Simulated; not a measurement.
Program: an electronic-structure code.

Input file:

```yaml
crystal:
  periodic: [false, false, false]
  atoms:
    - { symbol: O, position_ang: [0.825128, -0.163146, -1.677082] }
    - { symbol: C, position_ang: [0.160864, -0.776156, -0.756692] }
    - { symbol: S, position_ang: [-0.925135, 1.086779, 1.503502] }
    - { symbol: H, position_ang: [0.559367, -0.699771, 0.255992] }
    - { symbol: H, position_ang: [-0.704691, -1.513687, -0.91172] }
    - { symbol: H, position_ang: [0.410736, 1.57697, 1.355818] }
total_charge: -1
basis:
  gaussian: { orbitals: "6-31G" }
hamiltonian:
  xc: pbe
md:
  timestep: 0.5
  n_steps: 25
  ensemble: nvt_langevin
  temperature: 700.0
  initial_velocities: maxwell_boltzmann
  seed: 656543
  friction: 0.01
  masses: [{ species: O, mass: 0.0 }]
```

Command:

```bash
$ dft run input.yaml --threads 1 --pin off --max-ram 2048MiB --backend cpu --events-out ev --progress --plain --runs-dir out
```

Does this input run?

The program refused the input.

```
Error: invalid value for `md.masses[].mass`: must be finite and > 0; got 0 u
```

The PBE/6-31G dynamics run behind this (6 atoms in its input) lasted 0.02 s of wall time on one thread of Arm Neoverse V2. The host was shared, so the time is rough. The program was a development build.
